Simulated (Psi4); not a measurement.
**B3LYP/6-31G(d) (spherical functions, sweep point 4) run of CH2F2 (difluoromethane)**

What is the vertical ionisation energy of CH2F2 (difluoromethane) at B3LYP/6-31G* (spherical functions, sweep point 4)? 

Program for the calculation: Psi4 1.11.

## Step 1: The molecule

The species is CH2F2 (5 atoms), meant as a singlet with charge 0. As SMILES, `FCF`. The shape is that of a PBE0-D4/def2-TZVP optimisation.

Bond lengths: F1–C2 1.351 Å, C2–F3 1.351 Å, C2–H4 1.093 Å, C2–H5 1.094 Å. Angles: F1–C2–F3 108.6°, F1–C2–H4 108.8°, F1–C2–H5 108.8°, F3–C2–H4 108.8°, F3–C2–H5 108.8°, H4–C2–H5 113.0°.

## Step 2: A single-point energy at B3LYP/6-31G(d) (spherical functions, sweep point 4)

Contents of calc.in:

```
memory 1600 mb

molecule m {
  F     -2.02824305     0.36131564     1.31959575
  C      0.01908623    -0.03193637    -0.15552446
  F      2.06074634    -0.33863892     1.34775267
  H     -0.26966392    -1.76292550    -1.24627438
  H      0.31237173     1.63310132    -1.34378425
  units bohr
  symmetry c1
}

set basis 6-31G*
set puream true
set scf_type pk
set dft_radial_points 99
set dft_spherical_points 590

E = energy("b3lyp")
```

Run with:

```bash
$ psi4 calc.in calc.out -n 1
```

calc.out:

```text
[...]
  Running in c1 symmetry.
[...]
  Nuclear repulsion =   77.468210557766199
[...]
  Multiplicity = 1
[...]
  Nalpha       = 13
  Nbeta        = 13
[...]
    Number of basis functions: 46
[...]
   @RKS iter   1:  -238.92724926162296   -2.86347e-01   7.60790e-03 ADIIS/DIIS
[...]
   @RKS iter   7:  -238.97017784064153   -3.97074e-09   1.92564e-07 DIIS
[...]
    Orbital Energies [Eh]
    ---------------------
    Doubly Occupied:
       1A    -24.692550     2A    -24.692510     3A    -10.335038
       4A     -1.244994     5A     -1.186804     6A     -0.700760
       7A     -0.544311     8A     -0.538439     9A     -0.532482
      10A     -0.409657    11A     -0.401906    12A     -0.389620
      13A     -0.336148
[...]
  @RKS Final Energy:  -238.97017784064153
   => Energetics <=
    Nuclear Repulsion Energy =             77.4682105577661986
    One-Electron Energy =                -485.1265952439026705
    Two-Electron Energy =                 190.6294390845359032
    DFT Exchange-Correlation Energy =     -21.9412322390409784
    Empirical Dispersion Energy =           0.0000000000000000
    VV10 Nonlocal Energy =                  0.0000000000000000
    Total Energy =                       -238.9701778406415258
[...]
 Multipole Moments:
 ------------------------------------------------------------------------------------
     Multipole            Electronic (a.u.)      Nuclear  (a.u.)        Total (a.u.)
 ------------------------------------------------------------------------------------
 L = 1.  Multiply by 2.5417464519 to convert [e a0] to [Debye]
 Dipole X            :         -0.0038252            0.0050676            0.0012425
 Dipole Y            :          0.0563851           -0.0757344           -0.0193492
 Dipole Z            :          1.9463037           -2.6109082           -0.6646045
 Magnitude           :                                                    0.6648873
[...]
```

Run time: 4.2 s. Hardware: 1 thread of Intel Xeon 6975P-C (Granite Rapids), shared host; peak memory 0.58 GiB.

## Step 3: The doublet cation, same level

Contents of input.inp:

```
memory 1600 mb

molecule {
  1 2
  F     -2.02824305     0.36131564     1.31959575
  C      0.01908623    -0.03193637    -0.15552446
  F      2.06074634    -0.33863892     1.34775267
  H     -0.26966392    -1.76292550    -1.24627438
  H      0.31237173     1.63310132    -1.34378425
  units au
  symmetry c1
}

set basis 6-31G*
set reference uks
set puream true
set scf_type pk
set dft_radial_points 99
set dft_spherical_points 590
set maxiter 150

energy('b3lyp')
print_variables()
```

Run with:

```bash
$ psi4 input.inp input.out -n 1
```

input.out:

```text
[...]
  Running in c1 symmetry.
[...]
  Nuclear repulsion =   77.468210557766199
[...]
  Multiplicity = 2
[...]
  Nalpha       = 13
  Nbeta        = 12
[...]
    Number of basis functions: 46
[...]
   @UKS iter   1:  -238.49696842244813    1.43934e-01   3.57007e-03 ADIIS/DIIS
[...]
   @UKS iter   8:  -238.50747820233261   -1.33697e-08   6.66294e-07 DIIS
[...]
   @S^2 Observed:                7.528610364E-01
[...]
    Orbital Energies [Eh]
    ---------------------
    Alpha Occupied:
       1A    -25.084876     2A    -25.084827     3A    -10.696740
       4A     -1.614340     5A     -1.557559     6A     -1.060930
       7A     -0.914771     8A     -0.891593     9A     -0.886455
      10A     -0.792711    11A     -0.757780    12A     -0.745162
      13A     -0.714584
    Alpha Virtual:
      14A     -0.197239    15A     -0.182803    16A     -0.147771
      17A     -0.136809    18A      0.173239    19A      0.182702
      20A      0.282335    21A      0.430245    22A      0.472444
      23A      0.570468    24A      0.778664    25A      0.823441
[...]
  @UKS Final Energy:  -238.50747820233261
   => Energetics <=
    Nuclear Repulsion Energy =             77.4682105577661986
    One-Electron Energy =                -475.8620027938600288
    Two-Electron Energy =                 181.4381880281436850
    DFT Exchange-Correlation Energy =     -21.5518739943824613
    Empirical Dispersion Energy =           0.0000000000000000
    VV10 Nonlocal Energy =                  0.0000000000000000
    Total Energy =                       -238.5074782023326065
[...]
 Multipole Moments:
 ------------------------------------------------------------------------------------
     Multipole            Electronic (a.u.)      Nuclear  (a.u.)        Total (a.u.)
 ------------------------------------------------------------------------------------
 L = 1.  Multiply by 2.5417464519 to convert [e a0] to [Debye]
 Dipole X            :         -0.0021985            0.0050676            0.0028691
 Dipole Y            :          0.0354393           -0.0757344           -0.0402951
 Dipole Z            :          1.2209429           -2.6109082           -1.3899653
 Magnitude           :                                                    1.3905522
[...]
```

Wall time 6.9 s (1 thread of Intel Xeon 6975P-C (Granite Rapids), shared host); peak memory 0.58 GiB.

## Step 4: Outcome

Level: B3LYP/6-31G* (spherical functions, sweep point 4).

| quantity | value |
| --- | --- |
| singlet CH2F2: total energy | -238.97018 Eh |
| singlet CH2F2: dipole moment | 1.69 D |
| singlet CH2F2: HOMO energy | -9.15 eV |
| singlet CH2F2: LUMO energy | 2.94 eV |
| singlet CH2F2: HOMO–LUMO gap | 12.09 eV |
| doublet cation: total energy | -238.50748 Eh |
| doublet cation: HOMO energy (highest over α and β) | -19.44 eV |
| doublet cation: LUMO energy (lowest over α and β) | -16.05 eV |
| doublet cation: ⟨S²⟩ | 0.753 |
| vertical ionisation energy (to the doublet cation) | 12.591 eV |

**Reading.** Removing an electron at fixed nuclei costs 12.59 eV (1215 kJ/mol). The negative HOMO energy of the first species, 9.15 eV, lies 3.44 eV below that difference.
